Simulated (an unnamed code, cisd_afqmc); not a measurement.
Species: N2O, charge 0, singlet. N2O (nitrous oxide, SMILES N#[N+][O-]).
B3LYP-D3(BJ)/def2-TZVP minimum from the unnamed code:
```xyz
3

N      0.0000     0.0000    -1.1943
N      0.0000     0.0000    -0.0734
O      0.0000     0.0000     1.1093
```
Charge 0, spin multiplicity 1.

Atomisation energy term by term, kcal/mol (programs: unnamed code, cisd_afqmc). UHF or UKS for unpaired electrons; spin-orbit terms are left out. Correlated methods leave the cores frozen. Rows without X2C or -DK are non-relativistic. AFQMC is phaseless with a CISD trial state; ± is one standard error, without the phaseless bias. Outlying blocks are dropped, and bars are widened where a walk drifts. Over all cases where full CI ran beside it in this data, AFQMC minus full CI had a median of +0.1 mEh and passed +0.4 mEh in a tenth of the cases. CBS(X,Y): correlation extrapolated as X^-3, Hartree-Fock from the larger set (Q,5: extrapolated as (X+1)exp(-9√X)). A bracket is a step between two methods taken in the basis named. '+ core + X2C': CCSD(T) terms for core correlation (cc-pwCVTZ) and scalar relativity (cc-pVTZ-DK).

```csv
term,basis,kcal/mol
Hartree-Fock,"CBS(cc-pVQZ,cc-pV5Z)",87.85
CCSD correlation,"CBS(cc-pVQZ,cc-pV5Z)",162.16
(T),"CBS(cc-pVQZ,cc-pV5Z)",18.58
CCSDT(Q) - CCSD(T),cc-pVTZ,1.00
core correlation,cc-pwCVTZ,1.44
scalar relativity,"X2C, cc-pVTZ-DK",-0.45
minus zero-point energy,"B3LYP-D3(BJ)/def2-TZVP, harmonic",-7.03
sum: D0,,263.5
```

The step beyond CCSD(T) by other levels: AFQMC/CISD in cc-pVDZ 1.31 ± 0.27; CCSDT(Q) in cc-pVDZ 1.66; AFQMC/CISD in cc-pVTZ 0.66 ± 0.27 kcal/mol.
